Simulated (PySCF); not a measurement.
**Structure elucidation problem**

The spectra below were simulated for a compound C$_{14}$H$_{10}$.

$^{1}$H NMR (400 MHz, computed): δ 7.53 (m, 4H), 7.32 (m, 4H), 7.25 (m, 2H).

$^{13}$C{$^{1}$H} NMR (computed): δ 139.1 (CH, 4C), 134.0 (CH, 4C), 133.7 (CH, 2C), 129.7 (C, 2C), 98.5 (C, 2C).

PySCF calculation with shieldings: GIAO B3LYP/pcSseg-1, B3LYP/pcJ-1 coupling constants (without the spin–dipole term) and PBE0-D3(BJ)/def2-SVP geometry; relativity neglected, fast rotation and ring inversion assumed for equivalent nuclei, one conformer, isolated molecule.

Scale: $^{1}$H and $^{13}$C vs TMS (reference shieldings calculated alike).

Problem. Propose a structure and justify it.

Solution. 
Rings plus π bonds: 10 (2 rings in the answer). 5 carbon signals for 14 carbons: some carbons are equivalent by symmetry or fast rotation. Carbon types of the structure: 4 × C, 10 × CH, which accounts for all hydrogens. δC 139.1, 134.0, 133.7: aromatic CH; the aromatic region. δC 129.7: substituted aromatic carbon. δC 98.5: alkyne carbon; sp carbons lie upfield of alkene carbons because the cylindrical π system leaves one tensor component strongly shielded. δH 7.53, 7.32, 7.25: hydrogen on an aromatic CH; it sits in the deshielding region of the aromatic ring current.

The compound is `c1cccc(C#Cc2ccccc2)c1`.

The shifts were computed for this structure.

Splittings below 1 Hz are ignored in the labels, and close J values are merged. Couplings among chemically equivalent protons are left out too, so labels in AA′BB′ or AA′XX′ sets are apparent multiplicities. Unscaled 3J(H,H) at this level run about 10 % above measured values. Shifts are as computed. Against solution values, carbons near 30 ppm lie about +2 ppm off and those near 130 ppm about +6 ppm (rms about the fit 1.1 ppm; single classes can miss by 10 ppm). Of 1328 compounds with measured shifts, 309 miss one by over three times the rms of a fit or turn the order of signals round; such compounds aren't used in these exercises. Signals without a measured value on file couldn't be tested in this way.

Wall time of the runs with 24 atoms in the input: B3LYP/pcSseg-1 NMR shielding, 61 s; B3LYP/pcJ-1 indirect spin-spin coupling, 2.7 min. They ran on 2 threads of Intel Xeon Platinum 8259CL. Each time covers all that its run computed. The hosts were shared, so the times are rough.
